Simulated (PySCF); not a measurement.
# BH3F− (SMILES [H][B-]([H])([H])F) at FCI/STO-6G

What is the vertical singlet–triplet gap of BH3F− at FCI/STO-6G? The job is set up through a Python script.

The results are computed with PySCF 2.14.0.

8 further runs of the same task are left out: 8 set aside as unsound or not needed.

## Step 1: The system as given

BH3F− has 5 atoms, charge -1, and is taken as a singlet. As SMILES, `[H][B-]([H])([H])F`. The shape is that of a GFN2-xTB optimisation.

Bond lengths: B1–F2 1.447 Å, B1–H3 1.227 Å, B1–H4 1.228 Å, B1–H5 1.226 Å. Angles: F2–B1–H3 108.4°, F2–B1–H4 108.4°, F2–B1–H5 108.4°, H3–B1–H4 110.5°, H3–B1–H5 110.6°, H4–B1–H5 110.5°.

## Step 2: The energy at FCI/STO-6G

The input, calc.py:

```python
from pyscf import gto, mcscf
from pyscf import fci

mol = gto.M(
    atom='''
B     -0.000661     0.000680    -0.107960
F      0.023622    -0.039571     2.625264
H      2.192215     0.022148    -0.858446
H     -1.115978     1.913631    -0.801508
H     -1.099197    -1.896888    -0.857369
''',
    charge=-1,
    spin=0,
    verbose=3,
    basis='sto-6g',
    unit='bohr',
    max_memory=1860,
)

mf = mol.RHF()
mf.conv_tol = 1e-10
mf.kernel()
if not mf.converged:
    mf = mf.newton().run(mf.mo_coeff, mf.mo_occ)

cas = mcscf.CASCI(mf, mf.mo_coeff.shape[-1] - 2, (mol.nelec[0] - 2, mol.nelec[1] - 2))  # full CI above the frozen core
cas.fcisolver = fci.direct_spin0.FCI(mol)  # even spin states alone
cas.kernel()
print('<S^2> = %.4f' % cas.fcisolver.spin_square(cas.ci, cas.ncas, cas.nelecas)[0])
e_final = cas.e_tot
print('Final energy', e_final)
```

Command:

```console
$ OMP_NUM_THREADS=1 python calc.py
```

The log of the run:

```text
converged SCF energy = -125.235999913303
CASCI E = -125.312227983517  E(CI) = -45.3742962197766  S^2 = 0.0000000
<S^2> = 0.0000
Final energy -125.3122279835174
```

Run time: 2.3 s. Hardware: 1 thread of Arm Neoverse N1, shared host; peak memory 0.14 GiB.

## Step 3: The triplet at the same level

The input, calc.py:

```python
from pyscf import gto, scf, mcscf

system = gto.M(
    atom=[
    ('B', (-0.000350, 0.000360, -0.057130)),
    ('F', (0.012500, -0.020940, 1.389230)),
    ('H', (1.160070, 0.011720, -0.454270)),
    ('H', (-0.590550, 1.012650, -0.424140)),
    ('H', (-0.581670, -1.003790, -0.453700)),
],
    basis='sto-6g',
    verbose=4,
    charge=-1,
    spin=2,
    max_memory=1860,
)

myscf = scf.ROHF(system)
myscf.conv_tol = 1e-10
myscf.kernel()
if not myscf.converged:
    myscf = myscf.newton().run(myscf.mo_coeff, myscf.mo_occ)

cas = mcscf.CASCI(myscf, myscf.mo_coeff.shape[-1] - 2, (system.nelec[0] - 2, system.nelec[1] - 2))  # full CI above the frozen core
cas.fix_spin_(ss=2.0)
cas.kernel()
etot = cas.e_tot
print('Final energy', etot)
```

Command:

```console
$ OMP_NUM_THREADS=1 python calc.py
```

The log of the run:

```text
PySCF version 2.14.0

[... 71 lines left out ...]
converged SCF energy = -124.760535812602
[... 1 line left out ...]
******** <class 'pyscf.mcscf.casci.CASCI'> ********
CAS (8e+6e, 11o), ncore = 2, nvir = 0
natorb = False
canonicalization = True
sorting_mo_energy = False
******** <class 'pyscf.fci.addons.SpinPenaltyFCISolver'> ********
max. cycles = 200
conv_tol = 1e-08
davidson only = True
linear dependence = 1e-12
level shift = 0.001
max iter space = 12
nroots = 1
pspace_size = 400
spin = None
Density matrix diagonal elements [1.99932061 1.99384552 1.99833261 1.98089206 1.96054645 1.97681515
 1.01872962 0.99716667 0.02198533 0.02169256 0.03067343]
CASCI converged
CASCI E = -124.821011070115  E(CI) = -44.8836264441639  S^2 = 2.0000000
Final energy -124.82101107011476
```

It took 3 s on 1 thread of Arm Neoverse N1, shared host; peak memory 0.13 GiB.

## Step 4: Outcome

At FCI/STO-6G, 2 core orbitals frozen:

| quantity | value |
| --- | --- |
| singlet: total energy | -125.31223 Eh |
| singlet: HOMO energy (Hartree–Fock orbitals) | -1.05 eV |
| singlet: LUMO energy (Hartree–Fock orbitals) | 26.32 eV |
| singlet: HOMO–LUMO gap (to an unbound level, set by the basis) | 27.37 eV |
| singlet: correlation energy (2 core orbitals frozen) | -76.2 mEh |
| triplet: total energy | -124.82101 Eh |
| triplet: correlation energy (2 core orbitals frozen) | -60.5 mEh |
| vertical energy of the triplet above the singlet | 13.367 eV |

**Reading.** At this shape the triplet lies 13.37 eV (308 kcal/mol) above the singlet. For an anion a state so high probably lies above electron detachment. In a minimal basis such a difference can be off by several eV, whatever the method. Mulliken charges (singlet) of the mean-field density run from -0.37 on F2 to +0.07 on B1. Mulliken charges (triplet) of the mean-field density run from -0.31 on B1 to +0.13 on F2; they depend strongly on the basis. The HOMO (triplet) lies at positive energy, 20.63 eV: the electron is unbound at this level or held by a compact basis; values depend on the basis.
